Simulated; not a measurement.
**One shape, several levels: doublet AlH+**

Wanted: a comparison of 6 runs (UHF/cc-pVTZ, U-revPBE/3-21G, USVWN5/3-21G, U-r2SCAN/cc-pVTZ, U-wB97M-V/cc-pVTZ, UCCSDTQ/3-21G) of doublet AlH+. 

The calculation is run with an electronic-structure code.

45 further runs of the same task are left out: 45 set aside as unsound or not needed.

### Step 1. Starting point

AlH+: 2 atoms, total charge +1, spin state doublet. As SMILES of the parent species, `[AlH]`. The shape is that of a PBE0-D4/def2-TZVP optimisation. That shape belongs to the parent species and isn't relaxed for this state.

Bond lengths: Al1–H2 1.665 Å.

### Step 2. A single-point energy at UHF/cc-pVTZ (run 1)

The input, molecule.yaml:

```yaml
crystal:
  periodic: [false, false, false]
  atoms:
    - {symbol: Al, position_ang: [-0.000000, 0.000000, -0.025640]}
    - {symbol: H, position_ang: [0.000000, -0.000000, 1.639110]}
basis:
  gaussian:
    orbitals: cc-pVTZ
total_charge: 1
magnetization:
  spin_polarized: true
  initial_magnetization: 1
hamiltonian:
  xc: hf
accuracy: high
```

Run with:

```
$ dft run molecule.yaml --threads 1 --pin off --max-ram 3480MiB --events-out events.jsonl --progress --plain --runs-dir runs
```

Log:

```text
Warning: RAYON_NUM_THREADS=1 ignored (pool sized by the plan → 1); use --threads N
Functional definition: HF
  name "HF"
  exchange = exact_x
  correlation = 0
629 factors; integrals over basis functions are off by at most 3.7e-9 eV
mean field evaluation 1: about -6589.9013 eV, gradient 5.9e0 eV
mean field evaluation 2: about -6589.9020 eV, gradient 5.9e0 eV
mean field evaluation 4: about -6590.4504 eV, gradient 8.5e-1 eV
mean field evaluation 8: about -6590.4680 eV, gradient 9.3e-4 eV
mean field -6590.46797417 eV, -242.1952308711 hartree, gradient 4.6e-8 eV, S^2 0.785606; 0 other end points of the search recorded, 0 dependent functions left out
reference -6590.46797417 eV, -242.1952308711 hartree; 7, 6 occupied and 41, 42 virtual orbitals, 629 factors
Total energy: -6590.46797417 eV, -242.1952308711 hartree
```

It took 0.26 s on 1 thread of Arm Neoverse V2, shared host.

### Step 3. The energy at U-revPBE/3-21G (run 2)

The input, run.yaml:

```yaml
crystal:
  periodic: [false, false, false]
  atoms:
    - {symbol: Al, position_ang: [-0.000000, 0.000000, -0.025640]}
    - {symbol: H, position_ang: [0.000000, -0.000000, 1.639110]}
basis:
  gaussian:
    orbitals: 3-21G.json
total_charge: 1
magnetization:
  spin_polarized: true
  initial_magnetization: 1
hamiltonian:
  xc: {name: revPBE}
accuracy: high
```

The basis set 3-21G is read from a file made from the Basis Set Exchange's data (not shown).

Run with:

```
$ dft run run.yaml --threads 1 --pin off --max-ram 3480MiB --events-out events.jsonl --progress --plain --runs-dir runs
```

Log:

```text
Warning: RAYON_NUM_THREADS=1 ignored (pool sized by the plan → 1); use --threads N
Functional definition: revPBE
  name "revPBE"
  parameter kappa = 1.245
  parameter beta = 0.06672455060314922
  exchange = pbe_x(kappa = kappa, mu = beta*pi^2/3)
  correlation = pbe_c(beta = beta)
280 factors; integrals over basis functions are off by at most 2.6e-9 eV
mean field evaluation 1: about -6564.2664 eV, gradient 1.0e1 eV
mean field evaluation 2: about -6563.7575 eV, gradient 1.1e1 eV
mean field evaluation 4: about -6565.4794 eV, gradient 1.0e-1 eV
mean field evaluation 8: about -6565.4758 eV, gradient 2.2e-3 eV
mean field evaluation 16: about -6565.4758 eV, gradient 4.9e-8 eV
mean field -6565.47584423 eV, -241.2767870363 hartree, gradient 3.7e-8 eV, S^2 0.756090; 0 other end points of the search recorded, 0 dependent functions left out
reference -6565.47584743 eV, -241.2767871538 hartree; 7, 6 occupied and 8, 9 virtual orbitals, 280 factors
Total energy: -6565.47584743 eV, -241.2767871538 hartree
```

Wall time 0.62 s (1 thread of Arm Neoverse V2, shared host).

### Step 4. A single-point energy at USVWN5/3-21G (run 3)

run.yaml, as its differences from that of step 3:

```diff
@@ -8,3 +8,5 @@
     orbitals: 3-21G.json
-total_charge: 1
+accuracy: high
+hamiltonian:
+  xc: {name: SVWN5}
 magnetization:
@@ -12,4 +14,2 @@
   initial_magnetization: 1
-hamiltonian:
-  xc: {name: revPBE}
-accuracy: high
+total_charge: 1
```

The basis set 3-21G is read from a file made from the Basis Set Exchange's data (not shown).

Run with:

```
$ dft run run.yaml --threads 1 --pin off --max-ram 3480MiB --events-out events.jsonl --progress --plain --runs-dir runs
```

Log:

```text
Warning: RAYON_NUM_THREADS=1 ignored (pool sized by the plan → 1); use --threads N
Functional definition: SVWN5
  name "SVWN5"
  exchange = slater_x
  correlation = vwn5_c
280 factors; integrals over basis functions are off by at most 2.6e-9 eV
mean field evaluation 1: about -6536.8421 eV, gradient 8.9e0 eV
mean field evaluation 2: about -6536.4964 eV, gradient 9.2e0 eV
mean field evaluation 4: about -6537.8024 eV, gradient 9.2e-2 eV
mean field evaluation 8: about -6537.7989 eV, gradient 4.3e-3 eV
mean field evaluation 16: about -6537.7989 eV, gradient 4.8e-8 eV
mean field -6537.79887964 eV, -240.2596773474 hartree, gradient 2.2e-8 eV, S^2 0.753105; 0 other end points of the search recorded, 0 dependent functions left out
reference -6537.79888200 eV, -240.2596774343 hartree; 7, 6 occupied and 8, 9 virtual orbitals, 280 factors
Total energy: -6537.79888200 eV, -240.2596774343 hartree
```

Wall time 0.4 s (1 thread of Arm Neoverse V2, shared host).

Runs 4 to 5 aren't shown in full; the table further down has their settings and results.

### Step 5. The energy at UCCSDTQ/3-21G (run 6)

The input, job.yaml:

```yaml
crystal:
  periodic: [false, false, false]
  atoms:
    - {symbol: Al, position_ang: [-0.000000, 0.000000, -0.025640]}
    - {symbol: H, position_ang: [0.000000, -0.000000, 1.639110]}
basis:
  gaussian:
    orbitals: 3-21G.json
total_charge: 1
magnetization:
  spin_polarized: true
  initial_magnetization: 1
correlation:
  method: ccsdtq
  frozen_orbitals: {Al: 5, H: 0}
accuracy: high
scf:
  omitted_lower_state_checks: [cluster_reference, increment]
```

The basis set 3-21G is read from a file made from the Basis Set Exchange's data (not shown).

Run with:

```
$ dft run job.yaml --threads 1 --pin off --max-ram 3480MiB --events-out events.jsonl --progress --plain --runs-dir runs
```

Log:

```text
Warning: RAYON_NUM_THREADS=1 ignored (pool sized by the plan → 1); use --threads N
[... 11 lines left out ...]
5 core orbitals not correlated: weight in the atoms' cores, before any rotation towards them, 1.000 or more for the frozen orbitals, at most 0.000 for the correlated occupied ones
[... 19 lines left out ...]
Total energy: -6554.99625430 eV, -240.8916692095 hartree
Checks for a lower state left out: cluster_reference, increment
```

Run time: 1.8 s. Hardware: 1 thread of Arm Neoverse V2, shared host.

### Step 6. Overview of the runs

| run | level | frozen core orbitals | energy (Eh) | ⟨S²⟩ | wall time |
| --- | --- | --- | --- | --- | --- |
| 1 | UHF/cc-pVTZ | – | -242.195231 | 0.786 | 0.26 s |
| 2 | U-revPBE/3-21G | – | -241.276787 | 0.756 | 0.62 s |
| 3 | USVWN5/3-21G | – | -240.259677 | 0.753 | 0.4 s |
| 4 | U-r2SCAN/cc-pVTZ | – | -242.649887 | 0.765 | 2.8 s |
| 5 | U-wB97M-V/cc-pVTZ | – | -242.663369 | 0.758 | 9.9 s |
| 6 | UCCSDTQ/3-21G | 5 | -240.891669 | 0.785 | 1.8 s |

### Step 7. Results

| quantity | value |
| --- | --- |
| run 6: total energy | -240.89167 Eh |
| run 6: correlation energy (5 core orbitals frozen) | -31.4 mEh |
| run 6: ⟨S²⟩ of the reference determinant | 0.785 |
| run 6: T1 diagnostic | 0.027 |

What this shows: Totals of different functionals can't be ranked against each other. All runs together took 16 s, the longest 9.9 s.
